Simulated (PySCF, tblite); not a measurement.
# C₃H₆F₂: bond homolysis, part 2 of 3

tblite 0.8.0 and PySCF 2.14.0. Atoms count from 0. Earlier steps stand in the parts before.

## 11. Single point (C₂H₃F₂ radical): M06-2X/def2-TZVP

Geometry: PBE0-D3(BJ)/def2-SVP.

What the job is given:

```
{"job": {"kind": "sp", "xc": "M06-2X", "basis": "def2-TZVP", "grid": 3}, "charge": 0, "multiplicity": 2}
C     -0.021503    -0.447569     0.528194
C     -1.225742    -0.213993    -0.303777
F      0.425395    -1.697253     0.543436
F     -0.078756     0.028034     1.765884
H     -1.472083     0.855589    -0.321796
H     -2.092170    -0.768026     0.103897
H     -1.044721    -0.558694    -1.330334
```

Log:

```text
coarse grid: 28376 points
cycle   1  E = -277.5778668442  dE =  5.225e-01  |g| = 4.472e-01  |ddm| = 1.782e+00
cycle   2  E = -277.5721061162  dE =  5.761e-03  |g| = 5.203e-01  |ddm| = 6.705e-01
cycle   3  E = -277.6530954424  dE = -8.099e-02  |g| = 4.166e-02  |ddm| = 2.214e-01
cycle   4  E = -277.6539492494  dE = -8.538e-04  |g| = 1.812e-02  |ddm| = 5.588e-02
cycle   5  E = -277.6542034757  dE = -2.542e-04  |g| = 6.185e-03  |ddm| = 4.866e-02
cycle   6  E = -277.6542444736  dE = -4.100e-05  |g| = 2.197e-03  |ddm| = 1.707e-02
cycle   7  E = -277.6542502864  dE = -5.813e-06  |g| = 7.124e-04  |ddm| = 6.817e-03
final grid: 86184 points
cycle   8  E = -277.6547774761  dE = -6.296e-06  |g| = 1.476e-03  |ddm| = 6.790e-03
cycle   9  E = -277.6547778885  dE = -4.124e-07  |g| = 1.185e-03  |ddm| = 2.384e-03
cycle  10  E = -277.6547783362  dE = -4.477e-07  |g| = 1.858e-04  |ddm| = 7.461e-04
cycle  11  E = -277.6547783570  dE = -2.087e-08  |g| = 1.061e-04  |ddm| = 2.133e-04
cycle  12  E = -277.6547783655  dE = -8.489e-09  |g| = 2.783e-05  |ddm| = 1.213e-04
converged SCF energy = -277.6547783655
```

Run time: 21 s. Hardware: 1 thread of Arm Neoverse N1, shared host; peak memory 0.64 GiB.

## 12. Optimising the geometry with GFN2-xTB

This step treats C3H6F radical, labelled `C[C](C)F` (the label fixes atoms and charge, not where charge and spin sit).

What the job is given:

```
{"job": {"kind": "relax", "xc": "GFN2-xTB", "basis": "xTB"}, "charge": 0, "multiplicity": 2}
C      1.183500     0.558200    -0.162600
C      0.024300    -0.176500     0.475000
C     -1.182100    -0.389800    -0.341300
F     -0.319400     0.486100     1.620700
H      0.838600     1.570700    -0.428900
H      1.989900     0.641400     0.545000
H      1.511300     0.037500    -1.065200
H     -1.611200     0.597500    -0.631200
H     -1.936000    -0.943600     0.240500
H     -0.966200    -0.958900    -1.243600
```

Log:

```text
step      E/eV     max force
  0    -384.63642    1.497
  1    -384.68166    0.855
  2    -384.70531    0.531
  3    -384.72187    0.398
  4    -384.73334    0.447
  5    -384.75034    0.407
  6    -384.76903    0.413
  7    -384.78354    0.365
  8    -384.79377    0.264
  9    -384.79944    0.231
 10    -384.80151    0.169
 11    -384.80315    0.103
 12    -384.80456    0.096
 13    -384.80550    0.066
 14    -384.80595    0.050
 15    -384.80624    0.046
 16    -384.80659    0.056
 17    -384.80687    0.047
 18    -384.80705    0.032
 19    -384.80722    0.031
 20    -384.80744    0.041
 21    -384.80770    0.041
 22    -384.80792    0.037
 23    -384.80806    0.026
 24    -384.80815    0.024
 25    -384.80821    0.019
 26    -384.80823    0.009
```

The steps of the relaxation:

```tsv
step	energy from step 0 (eV)	largest force (eV/Å)
0	0.0000	1.4973
1	-0.0452	0.8548
2	-0.0689	0.5312
3	-0.0855	0.3981
4	-0.0969	0.4473
5	-0.1139	0.4069
6	-0.1326	0.4130
7	-0.1471	0.3655
8	-0.1574	0.2643
9	-0.1630	0.2315
10	-0.1651	0.1687
11	-0.1667	0.1026
12	-0.1681	0.0960
13	-0.1691	0.0662
14	-0.1695	0.0496
15	-0.1698	0.0459
16	-0.1702	0.0557
17	-0.1705	0.0473
18	-0.1706	0.0317
19	-0.1708	0.0314
20	-0.1710	0.0410
21	-0.1713	0.0408
22	-0.1715	0.0366
23	-0.1716	0.0257
24	-0.1717	0.0241
25	-0.1718	0.0188
26	-0.1718	0.0095
```

Close pairs (by a distance rule), those that changed most:

```tsv
bond	before (Å)	after (Å)	change (Å)
C0–C1	1.513	1.479	-0.034
C2–H7	1.115	1.099	-0.016
C2–H8	1.102	1.089	-0.013
C0–H5	1.076	1.089	+0.013
C1–C2	1.472	1.479	+0.007
C0–H6	1.092	1.088	-0.004
C0–H4	1.102	1.099	-0.004
C1–F3	1.367	1.364	-0.003
```

The next job starts from the end point, and lists it.

## 13. Vibrational analysis with GFN2-xTB

What the job is given:

```
{"job": {"kind": "ir", "xc": "GFN2-xTB", "basis": "xTB"}, "charge": 0, "multiplicity": 2}
C      1.189531     0.598252    -0.165103
C     -0.031704     0.003973     0.421066
C     -1.234157    -0.373910    -0.353467
F     -0.268055     0.341136     1.721509
H      1.025154     1.633156    -0.495040
H      1.988767     0.611303     0.574098
H      1.505678     0.019805    -1.030505
H     -1.781107     0.506250    -0.718016
H     -1.914439    -0.949356     0.271983
H     -0.947027    -0.968216    -1.218233
```

Log:

```text
mode    cm-1     km/mol
  1      94.2      0.01
  2     110.9      0.24
  3     242.3      2.77
  4     333.1      2.06
  5     407.6      7.88
  6     825.6     13.90
  7     960.2      0.08
  8     979.7      4.46
  9     987.7     13.12
 10    1057.4      7.40
 11    1249.2    162.83
 12    1298.9     72.15
 13    1384.5     16.28
 14    1396.4     13.36
 15    1449.4      1.01
 16    1458.6     12.41
 17    1460.9      0.48
 18    1467.0      3.46
 19    2864.9     12.44
 20    2870.9     46.29
 21    3024.0      9.79
 22    3024.6      7.91
 23    3030.1      9.78
 24    3033.9     38.96
ZPE 209.418  H(298)-E 227.015  G(298)-E 133.517 kJ/mol  S 313.59 J/(mol K)
```

The strongest bands and the atoms that carry them (share of the mass-weighted mode):

```tsv
cm⁻¹	km/mol	atoms
826	13.9	C2 28 %, C0 28 %, F3 26 %
988	13.1	H5 16 %, H8 16 %, F3 15 %, C0 12 %
1249	162.8	C1 59 %
1299	72.2	C1 66 %
1384	16.3	H8 14 %, H7 13 %, H5 13 %, H9 13 %
1396	13.4	H4 14 %, H5 14 %, H7 14 %, H8 14 %
2871	46.3	H7 51 %, H4 42 %
3034	39.0	H9 31 %, H6 28 %, H8 20 %, H5 12 %
```

## 14. Relaxing the molecule at PBE0-D3(BJ)/def2-SVP

This step treats C₃H₆F radical, labelled `C[C](C)F` (the label fixes atoms and charge, not where charge and spin sit).

The job, as its differences from that of step 13:

```diff
@@ -1,2 +1,2 @@
-{"job": {"kind": "ir", "xc": "GFN2-xTB", "basis": "xTB"}, "charge": 0, "multiplicity": 2}
+{"job": {"xc": "PBE0", "basis": "def2-SVP", "d3": "d3bj", "grid": 1, "kind": "geom"}, "charge": 0, "multiplicity": 2}
 C      1.189531     0.598252    -0.165103
```

Log:

```text
step   0  E = -217.31934120  max force = 0.013016
step   1  E = -217.31986723  max force = 0.010215
step   2  E = -217.32053456  max force = 0.003336
step   3  E = -217.32064357  max force = 0.000997
step   4  E = -217.32065904  max force = 0.000625
step   5  E = -217.32066407  max force = 0.000488
step   6  E = -217.32066875  max force = 0.000418
optimisation converged
```

Wall time 33 s (1 thread of Arm Neoverse N1, shared host).

Step by step:

```tsv
step	energy from step 0 (eV)	largest force component (eV/Å)
0	0.0000	0.6693
1	-0.0143	0.5253
2	-0.0325	0.1715
3	-0.0354	0.0513
4	-0.0359	0.0321
5	-0.0360	0.0251
6	-0.0361	0.0215
```

Close pairs (by a distance rule), those that changed most:

```tsv
bond	before (Å)	after (Å)	change (Å)
C1–F3	1.364	1.349	-0.015
C2–H8	1.089	1.101	+0.012
C0–H5	1.089	1.100	+0.012
C0–H6	1.088	1.099	+0.011
C2–H9	1.088	1.099	+0.011
C2–H7	1.099	1.109	+0.011
C0–H4	1.099	1.110	+0.011
C0–C1	1.479	1.480	+0.001
```

The next job starts from the end point, and lists it.

```tsv
at the end point	value
point group (found at 0.08 Å tolerance)	Cs
rotational constants (GHz, main isotopes)	9.444, 8.131, 4.675
dipole moment (D)	1.57
⟨S²⟩	0.754
```

## 15. Harmonic vibrations (C3H6F radical): PBE0-D3(BJ)/def2-SVP

What the job is given:

```
{"job": {"xc": "PBE0", "basis": "def2-SVP", "d3": "d3bj", "grid": 2, "kind": "hessian"}, "charge": 0, "multiplicity": 2}
C      1.206231     0.523830    -0.239726
C     -0.025062     0.081252     0.452650
C     -1.247030    -0.382177    -0.242878
F     -0.279731     0.764513     1.587535
H      1.082589     1.526581    -0.698227
H      2.047113     0.592024     0.466925
H      1.476369    -0.177725    -1.041253
H     -1.807151     0.461842    -0.695437
H     -1.929247    -0.884340     0.459791
H     -0.994179    -1.084262    -1.049459
```

Log:

```text
coarse grid: 8064 points
cycle   1  E = -217.2439396681  dE =  2.229e-01  |g| = 3.350e-01  |ddm| = 2.193e+00
cycle   2  E = -217.2263228553  dE =  1.762e-02  |g| = 4.275e-01  |ddm| = 6.770e-01
cycle   3  E = -217.2891127461  dE = -6.279e-02  |g| = 5.269e-02  |ddm| = 3.901e-01
cycle   4  E = -217.2901633080  dE = -1.051e-03  |g| = 1.839e-02  |ddm| = 5.920e-02
cycle   5  E = -217.2903590843  dE = -1.958e-04  |g| = 3.372e-03  |ddm| = 2.173e-02
cycle   6  E = -217.2903682292  dE = -9.145e-06  |g| = 1.023e-03  |ddm| = 6.292e-03
final grid: 77464 points
cycle   7  E = -217.3206563419  dE = -1.793e-05  |g| = 4.574e-03  |ddm| = 1.135e-02
cycle   8  E = -217.3206519050  dE =  4.437e-06  |g| = 5.777e-03  |ddm| = 8.631e-03
cycle   9  E = -217.3206662614  dE = -1.436e-05  |g| = 6.605e-04  |ddm| = 4.775e-03
cycle  10  E = -217.3206664212  dE = -1.598e-07  |g| = 9.405e-05  |ddm| = 6.216e-04
cycle  11  E = -217.3206664289  dE = -7.767e-09  |g| = 2.892e-05  |ddm| = 1.650e-04
cycle  12  E = -217.3206664299  dE = -9.614e-10  |g| = 1.276e-05  |ddm| = 8.695e-05
cycle  13  E = -217.3206664300  dE = -1.256e-10  |g| = 4.433e-06  |ddm| = 2.440e-05
cycle  14  E = -217.3206664300  dE = -1.211e-11  |g| = 1.134e-06  |ddm| = 6.795e-06
converged SCF energy = -217.3206664300

mode    cm-1
  1     160.3
  2     165.6
  3     313.8
  4     362.4
  5     433.4
  6     822.3
  7     930.1
  8     956.7
  9     997.1
 10    1074.9
 11    1299.3
 12    1301.1
 13    1397.0
 14    1406.8
 15    1426.2
 16    1441.1
 17    1453.9
 18    1463.5
 19    2989.2
 20    2994.7
 21    3111.5
 22    3112.0
 23    3172.0
 24    3174.9
ZPE 215.089  H(298)-E 231.730  G(298)-E 140.665 kJ/mol  S 305.43 J/(mol K)
```

Run time: 3.6 min. Hardware: 1 thread of Arm Neoverse N1, shared host; peak memory 1.5 GiB.

Zero-point energy 215.09 kJ/mol (xTB gave 209.42).

## 16. Single point (C3H6F radical): M06-2X/def2-TZVP

Geometry: PBE0-D3(BJ)/def2-SVP.

The job, as its differences from that of step 15:

```diff
@@ -1,2 +1,2 @@
-{"job": {"xc": "PBE0", "basis": "def2-SVP", "d3": "d3bj", "grid": 2, "kind": "hessian"}, "charge": 0, "multiplicity": 2}
+{"job": {"kind": "sp", "xc": "M06-2X", "basis": "def2-TZVP", "grid": 3}, "charge": 0, "multiplicity": 2}
 C      1.206231     0.523830    -0.239726
```

Log:

```text
coarse grid: 35672 points
cycle   1  E = -217.6618558271  dE =  3.795e-01  |g| = 3.193e-01  |ddm| = 1.657e+00
cycle   2  E = -217.6693266606  dE = -7.471e-03  |g| = 3.449e-01  |ddm| = 4.227e-01
cycle   3  E = -217.7044849515  dE = -3.516e-02  |g| = 4.229e-02  |ddm| = 1.954e-01
cycle   4  E = -217.7053024314  dE = -8.175e-04  |g| = 1.871e-02  |ddm| = 4.679e-02
cycle   5  E = -217.7055374299  dE = -2.350e-04  |g| = 5.886e-03  |ddm| = 2.700e-02
cycle   6  E = -217.7055722825  dE = -3.485e-05  |g| = 1.650e-03  |ddm| = 1.274e-02
cycle   7  E = -217.7055761023  dE = -3.820e-06  |g| = 4.886e-04  |ddm| = 6.056e-03
final grid: 115464 points
cycle   8  E = -217.7062296047  dE = -7.798e-06  |g| = 1.330e-03  |ddm| = 8.881e-03
cycle   9  E = -217.7062297458  dE = -1.411e-07  |g| = 1.335e-03  |ddm| = 1.572e-03
cycle  10  E = -217.7062302719  dE = -5.262e-07  |g| = 1.574e-04  |ddm| = 6.866e-04
cycle  11  E = -217.7062302842  dE = -1.229e-08  |g| = 9.015e-05  |ddm| = 1.936e-04
cycle  12  E = -217.7062302892  dE = -5.041e-09  |g| = 1.686e-05  |ddm| = 9.352e-05
converged SCF energy = -217.7062302892
```

Wall time 30 s (1 thread of Arm Neoverse N1, shared host); peak memory 0.8 GiB.

## 17. Optimising the geometry with GFN2-xTB

This step treats C3H5F2 radical, labelled `[CH2]C(C)(F)F` (the label fixes atoms and charge, not where charge and spin sit).

What the job is given:

```
{"job": {"kind": "relax", "xc": "GFN2-xTB", "basis": "xTB"}, "charge": 0, "multiplicity": 2}
C      1.183500     0.558200    -0.162600
C      0.024300    -0.176500     0.475000
C     -1.182100    -0.389800    -0.341300
F      0.489300    -1.395500     0.869500
F     -0.320200     0.467600     1.652700
H      1.989900     0.641400     0.545000
H      1.511300     0.037500    -1.065200
H     -1.611200     0.597500    -0.631200
H     -1.936000    -0.943600     0.240500
H     -0.966200    -0.958900    -1.243600
```

Log:

```text
step      E/eV     max force
  0    -499.14890    1.995
  1    -499.26038    1.238
  2    -499.30700    0.695
  3    -499.34498    0.571
  4    -499.36844    0.586
  5    -499.38745    0.511
  6    -499.40475    0.486
  7    -499.41909    0.381
  8    -499.43163    0.359
  9    -499.44179    0.301
 10    -499.44838    0.254
 11    -499.45296    0.208
 12    -499.45621    0.148
 13    -499.45841    0.135
 14    -499.45986    0.099
 15    -499.46114    0.088
 16    -499.46247    0.088
 17    -499.46355    0.081
 18    -499.46429    0.068
 19    -499.46489    0.069
 20    -499.46553    0.078
 21    -499.46612    0.072
 22    -499.46655    0.060
 23    -499.46682    0.047
 24    -499.46708    0.054
 25    -499.46740    0.054
 26    -499.46767    0.044
 27    -499.46786    0.033
 28    -499.46799    0.033
 29    -499.46812    0.031
 30    -499.46827    0.036
 31    -499.46843    0.042
 32    -499.46858    0.043
 33    -499.46876    0.037
 34    -499.46900    0.045
 35    -499.46930    0.054
 36    -499.46958    0.049
 37    -499.46984    0.049
 38    -499.47014    0.054
 39    -499.47062    0.074
 40    -499.47129    0.079
 41    -499.47195    0.067
 42    -499.47246    0.073
 43    -499.47291    0.071
 44    -499.47338    0.069
 45    -499.47388    0.069
 46    -499.47426    0.046
 47    -499.47448    0.042
 48    -499.47453    0.050
 49    -499.47467    0.038
 50    -499.47476    0.036
 51    -499.47487    0.035
 52    -499.47496    0.027
 53    -499.47504    0.025
 54    -499.47510    0.019
 55    -499.47516    0.023
 56    -499.47521    0.023
 57    -499.47529    0.025
 58    -499.47541    0.036
 59    -499.47560    0.045
 60    -499.47590    0.057
 61    -499.47630    0.079
 62    -499.47676    0.070
 63    -499.47713    0.130
 64    -499.47769    0.055
 65    -499.47813    0.045
 66    -499.47880    0.094
 67    -499.47915    0.087
 68    -499.47988    0.058
 69    -499.48062    0.151
 70    -499.48087    0.131
 71    -499.48145    0.162
 72    -499.48168    0.046
 73    -499.48186    0.043
 74    -499.48218    0.143
 75    -499.48246    0.072
 76    -499.48281    0.040
 77    -499.48287    0.106
 78    -499.48309    0.049
 79    -499.48320    0.019
 80    -499.48324    0.082
 81    -499.48335    0.020
 82    -499.48342    0.017
 83    -499.48351    0.040
 84    -499.48355    0.014
 85    -499.48358    0.016
 86    -499.48362    0.026
 87    -499.48364    0.026
 88    -499.48368    0.015
 89    -499.48371    0.016
 90    -499.48372    0.010
 91    -499.48373    0.014
 92    -499.48373    0.002
```

Relaxation path: (not every step is listed)

```tsv
step	energy from step 0 (eV)	largest force (eV/Å)
0	0.0000	1.9952
1	-0.1115	1.2377
2	-0.1581	0.6945
3	-0.1961	0.5712
4	-0.2195	0.5859
5	-0.2385	0.5109
6	-0.2558	0.4862
7	-0.2702	0.3814
8	-0.2827	0.3595
15	-0.3122	0.0879
22	-0.3176	0.0597
29	-0.3192	0.0311
36	-0.3207	0.0485
43	-0.3240	0.0713
50	-0.3259	0.0361
57	-0.3264	0.0253
64	-0.3288	0.0547
71	-0.3325	0.1618
78	-0.3342	0.0494
85	-0.3347	0.0158
87	-0.3347	0.0255
88	-0.3348	0.0149
89	-0.3348	0.0164
90	-0.3348	0.0104
91	-0.3348	0.0145
92	-0.3348	0.0020
```

Close pairs (by a distance rule), those that changed most:

```tsv
bond	before (Å)	after (Å)	change (Å)
C1–C2	1.472	1.534	+0.062
C0–C1	1.513	1.470	-0.044
C2–H7	1.115	1.086	-0.029
C0–H6	1.092	1.070	-0.022
C2–H8	1.102	1.088	-0.014
C1–F4	1.386	1.372	-0.014
C1–F3	1.363	1.373	+0.010
C0–H5	1.076	1.070	-0.006
```

The final coordinates are the input of the step that follows.

## 18. Infrared spectrum with GFN2-xTB

What the job is given:

```
{"job": {"kind": "ir", "xc": "GFN2-xTB", "basis": "xTB"}, "charge": 0, "multiplicity": 2}
C      1.238219     0.311053    -0.129423
C      0.091760    -0.340440     0.519650
C     -1.186910    -0.305784    -0.327273
F      0.374385    -1.650776     0.815524
F     -0.180663     0.240269     1.732537
H      1.421425     1.350502     0.046935
H      1.882887    -0.266229    -0.758971
H     -1.466452     0.726245    -0.515592
H     -1.981147    -0.806446     0.222068
H     -1.010881    -0.820666    -1.266727
```

Log:

```text
mode    cm-1     km/mol
  1      62.6      0.28
  2     171.0      0.01
  3     288.9     14.06
  4     330.0      0.12
  5     398.4      0.20
  6     422.6      5.79
  7     475.8     12.47
  8     538.5     60.71
  9     801.7     20.98
 10     836.8     64.88
 11     947.5     14.04
 12     965.7     10.30
 13    1053.0    110.62
 14    1119.6    147.47
 15    1205.8     81.99
 16    1336.2     12.20
 17    1368.3     18.05
 18    1451.3      1.83
 19    1455.6      9.04
 20    3040.9      2.78
 21    3061.6      4.58
 22    3066.7     10.32
 23    3159.8      0.19
 24    3220.9      2.56
ZPE 184.101  H(298)-E 203.485  G(298)-E 105.753 kJ/mol  S 327.79 J/(mol K)
```

Which atoms move in the most intense modes:

```tsv
cm⁻¹	km/mol	atoms
289	14.1	C2 19 %, C0 16 %, H6 15 %, H5 15 %
538	60.7	C0 33 %, C2 19 %
802	21.0	F3 23 %, C2 22 %, F4 22 %, C0 20 %
837	64.9	C1 18 %, F4 18 %, F3 17 %, H6 16 %
1053	110.6	C1 70 %, C2 16 %
1120	147.5	C1 46 %, H7 12 %, H9 12 %
1206	82.0	C1 58 %
1368	18.1	H8 26 %, H7 25 %, H9 25 %, C2 17 %
```

## 19. Geometry optimisation at PBE0-D3(BJ)/def2-SVP

This step treats C₃H₅F₂ radical, labelled `[CH2]C(C)(F)F` (the label fixes atoms and charge, not where charge and spin sit).

The job, as its differences from that of step 18:

```diff
@@ -1,2 +1,2 @@
-{"job": {"kind": "ir", "xc": "GFN2-xTB", "basis": "xTB"}, "charge": 0, "multiplicity": 2}
+{"job": {"xc": "PBE0", "basis": "def2-SVP", "d3": "d3bj", "grid": 1, "kind": "geom"}, "charge": 0, "multiplicity": 2}
 C      1.238219     0.311053    -0.129423
```

Log:

```text
step   0  E = -316.38954317  max force = 0.020467
step   1  E = -316.39097488  max force = 0.007513
step   2  E = -316.39122316  max force = 0.001758
step   3  E = -316.39128424  max force = 0.001343
step   4  E = -316.39132551  max force = 0.001478
step   5  E = -316.39136851  max force = 0.000913
step   6  E = -316.39138484  max force = 0.000681
step   7  E = -316.39138863  max force = 0.000348
optimisation converged
```

Run time: 48 s. Hardware: 1 thread of Arm Neoverse N1, shared host.

Along the way:

```tsv
step	energy from step 0 (eV)	largest force component (eV/Å)
0	0.0000	1.0525
1	-0.0390	0.3863
2	-0.0457	0.0904
3	-0.0474	0.0691
4	-0.0485	0.0760
5	-0.0497	0.0469
6	-0.0501	0.0350
7	-0.0502	0.0179
```

Distances of close pairs at the start and the end, largest changes first:

```tsv
bond	before (Å)	after (Å)	change (Å)
C1–C2	1.534	1.512	-0.022
C0–H6	1.070	1.091	+0.021
C0–H5	1.070	1.090	+0.020
C0–C1	1.470	1.487	+0.017
C2–H9	1.086	1.098	+0.013
C2–H7	1.086	1.098	+0.013
C2–H8	1.088	1.100	+0.012
C1–F4	1.372	1.362	-0.010
```

The final coordinates are the input of the step that follows.

```tsv
at the end point	value
point group (found at 0.08 Å tolerance)	C1
rotational constants (GHz, main isotopes)	5.266, 5.085, 4.999
dipole moment (D)	2.25
⟨S²⟩	0.754
```

(Part 2 of 3 ends here.)
